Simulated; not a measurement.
**C2H3NO: rigid torsion scan, by script**

Aim: a rigid torsion scan, for C2H3NO, run from a script.

Program: the Python package of the program. Level of theory: CAM-B3LYP/def2-SVP. These are calculated values, not measurements.

## (1) The structure

Bond lengths: C1–O2 1.352 Å, O2–C3 1.326 Å, C3–N4 1.141 Å, C1–H5 1.125 Å, C1–H6 1.119 Å, C1–H7 1.135 Å. Angles: C1–O2–C3 107.8°, O2–C1–H5 114.1°, O2–C1–H6 114.9°, O2–C1–H7 109.3°, H5–C1–H6 108.6°, H5–C1–H7 105.2°, H6–C1–H7 103.8°, O2–C3–N4 174.0°.

No structure file is read: the coordinates are typed or built in the script.

## (2) The code

torsion.py reads:

```python
"""Rigid torsion scan of C2H3NO."""

import dft as az
from ase import Atoms


def main() -> None:
    atoms = Atoms(["C", "O", "C", "N", "H", "H", "H"], positions=[
        (-0.2512, 0.6446, -0.2751),
        (0.9197, -0.0144, -0.1264),
        (0.6571, -1.1858, 0.4369),
        (0.5477, -2.1986, 0.9499),
        (-0.9857, 0.1296, -0.9546),
        (-0.7712, 0.9034, 0.6813),
        (-0.0552, 1.6531, -0.7578),
    ])

    # start the scan from a relaxed geometry
    first = az.Crystal.molecule_from_ase(atoms).calculation()
    first = first.basis(gaussian="def2-SVP").functional("cam_b3lyp")
    first = first.relax(force_tolerance=0.02, max_steps=80)
    atoms.positions = first.run().report["positions_ang"]

    start = atoms.get_dihedral(4, 0, 1, 2)
    energies = {}
    for turn in range(0, 360, 30):
        turned = atoms.copy()
        turned.set_dihedral(4, 0, 1, 2, start + turn, indices=[1, 2, 3])
        base = (
            az.Crystal.molecule_from_ase(turned).calculation()
            .basis(gaussian="def2-SVP")
            .functional("cam_b3lyp")
        )
        energies[round((start + turn) % 360)] = base.run().report["free_energy_ev"]
    floor = min(energies.values())
    print("dihedral H4-C0-O1-C2 (deg)   E - E(min) (kJ/mol)")
    for angle, e in sorted(energies.items()):
        print(f"{angle:8d} {96.485332 * (e - floor):14.3f}  " + "#" * int(30 * (e - floor) / max(max(energies.values()) - floor, 1e-9)))


if __name__ == "__main__":
    main()
```

## (3) What the engine is handed

The package turns the script's settings into the engine's input (first run):

```yaml
crystal:
  periodic: [false, false, false]
  atoms:
    - { symbol: C, position_ang: [-0.2512, 0.6446, -0.2751] }
    - { symbol: O, position_ang: [0.9197, -0.0144, -0.1264] }
    - { symbol: C, position_ang: [0.6571, -1.1858, 0.4369] }
    - { symbol: "N", position_ang: [0.5477, -2.1986, 0.9499] }
    - { symbol: H, position_ang: [-0.9857, 0.1296, -0.9546] }
    - { symbol: H, position_ang: [-0.7712, 0.9034, 0.6813] }
    - { symbol: H, position_ang: [-0.0552, 1.6531, -0.7578] }
basis:
  gaussian:
    orbitals: def2-SVP
hamiltonian:
  xc: cam_b3lyp
relax:
  f_tol: 0.02
  max_steps: 80
```

## (4) The run

Launch:

```console
$ python torsion.py
```

Standard output:

```text
dihedral H4-C0-O1-C2 (deg)   E - E(min) (kJ/mol)
      29          4.303  ##################
      59          3.068  #############
      89          5.119  #####################
     119          7.028  ##############################
     149          5.126  #####################
     179          3.069  #############
     209          4.299  ##################
     239          5.098  #####################
     269          2.235  #########
     299          0.000
     329          2.227  #########
     359          5.096  #####################
```

Run time: 38 s. Hardware: 1 thread of Arm Neoverse V1, shared host; peak memory 0.2 GiB.

## (5) The relaxation of run 0, step by step

The steps of the relaxation:

```
step  E - E(step 1) (eV)  largest force component (eV/Å)
   1              0.0000                          3.5889
   2             -0.2470                          1.5694
   3             -0.3260                          0.2404
   4             -0.3283                          0.1299
   5             -0.3290                          0.0771
   6             -0.3297                          0.0375
   7             -0.3298                          0.0260
   8             -0.3298                          0.0060
```

Step 1 is the start.

Before: Bond lengths: C1–O2 1.352 Å, O2–C3 1.326 Å, C3–N4 1.141 Å, C1–H5 1.125 Å, C1–H6 1.119 Å, C1–H7 1.135 Å. Angles: C1–O2–C3 107.8°, O2–C1–H5 114.1°, O2–C1–H6 114.9°, O2–C1–H7 109.3°, H5–C1–H6 108.6°, H5–C1–H7 105.2°, H6–C1–H7 103.8°, O2–C3–N4 174.0°.

After: Bond lengths: C1–O2 1.434 Å, O2–C3 1.284 Å, C3–N4 1.157 Å, C1–H5 1.099 Å, C1–H6 1.099 Å, C1–H7 1.095 Å. Angles: C1–O2–C3 116.7°, O2–C1–H5 110.3°, O2–C1–H6 110.3°, O2–C1–H7 106.0°, H5–C1–H6 110.0°, H5–C1–H7 110.1°, H6–C1–H7 110.1°, O2–C3–N4 178.6°.

Run 0 is this relaxation; the runs after it count from 1.

## (6) What each run gave

One row for each of the 12 runs:

| run | turn (°) | energy from run 1 (eV) | SCF cycles | CPU time (s) |
| --- | --- | --- | --- | --- |
| 1 | 0 | 0.0000 | 16 | 1.4 |
| 2 | 30 | 0.0231 | 16 | 1.4 |
| 3 | 60 | 0.0528 | 16 | 1.5 |
| 4 | 90 | 0.0446 | 16 | 1.4 |
| 5 | 120 | 0.0318 | 16 | 1.4 |
| 6 | 150 | 0.0531 | 16 | 1.4 |
| 7 | 180 | 0.0728 | 16 | 1.4 |
| 8 | 210 | 0.0531 | 16 | 1.4 |
| 9 | 240 | 0.0318 | 16 | 1.4 |
| 10 | 270 | 0.0446 | 16 | 1.4 |
| 11 | 300 | 0.0528 | 16 | 1.5 |
| 12 | 330 | 0.0232 | 16 | 1.4 |

## (7) Outcome

| quantity | value |
| --- | --- |
| runs compared | 12 |
| range of energy | 0.073 eV |
| lowest point, turn (°) | 0 |

The lowest point lies at a turn of 0°, the highest 0.073 eV (7.0 kJ/mol) above it at 180°. The grid can miss the true lowest and highest points, and the rest of the molecule is held rigid. Run 0: The relaxation took 7 moves; the largest shift is 0.099 Å, of atom 1 (C). The scan is rigid and the energies are electronic, in a modest basis. With rigid groups the curve can differ much from the relaxed path, the start wasn't checked as a minimum of this torsion, and equivalent turns needn't return to the same energy.
